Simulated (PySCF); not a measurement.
**Telling isomers of C2H3N3 apart by NMR**

All values are calculated (PySCF 2.14.0 with density-fitted response routines): spin–spin couplings from B3LYP/pcJ-1, PBE0/pcSseg-1 with gauge-including orbitals, GFN2-xTB structure. Non-relativistic Hamiltonian, isolated molecule, a single conformation, averaged over atoms made equivalent by symmetry, fast rotation or ring inversion.

Shifts are taken against calculated references (same method and geometry level): ¹H (σref 31.72) and ¹³C (σref 186.93) vs TMS. Multiplet labels drop J under 1 Hz and among equivalent protons, and merge close values. Unscaled 3J(H,H) run several per cent high. Shifts are as computed. Against solution values, carbons near 30 ppm lie about +3 ppm off and those near 130 ppm about +5 ppm. Of 1211 compounds with measured shifts, 218 miss one by over three times the rms of a fit or turn the order of signals round; such compounds aren't used in these exercises. OH and NH positions are gas-phase values without hydrogen bonding to other molecules.

(1) Tabulate the signals of `c1nc[nH]n1`, `c1c[nH]nn1` and their relative energies.

(2) What is the quickest way to tell c1nc[nH]n1 from c1c[nH]nn1?

Answers

(1) 
| SMILES | carbon types | δC | δH | E rel. (kcal/mol) |
| --- | --- | --- | --- | --- |
| c1nc[nH]n1 | 2×CH | 155.6, 145.5 | 10.12 (br s, 1H), 8.08 (s, 1H), 8.05 (s, 1H) | 0.0 |
| c1c[nH]nn1 | 2×CH | 136.1, 126.9 | 11.21 (br s, 1H), 7.89 (d, 1H), 7.71 (d, 1H) | 17.9 |

Energies are electronic energies at PBE0/pcSseg-1 on these geometries, without zero-point or thermal terms, each for the one conformer computed, which needn't be the lowest.

(2) Both give the same number of carbon signals, with the same numbers of each carbon type, so the positions decide. The first has an aromatic CH between two ring heteroatoms at 155.6 ppm, the second an aromatic CH next to a ring nitrogen at 126.9 ppm. Their most deshielded carbons lie at 155.6 and 136.1 ppm.

Wall times with 8 atoms in the input: PBE0/pcSseg-1 NMR shielding (2 runs), 4.7 to 6.7 s each; B3LYP/pcJ-1 indirect spin-spin coupling (2 runs), 12 to 17 s each. They ran on one thread (processor not recorded). This isn't a like-for-like benchmark.
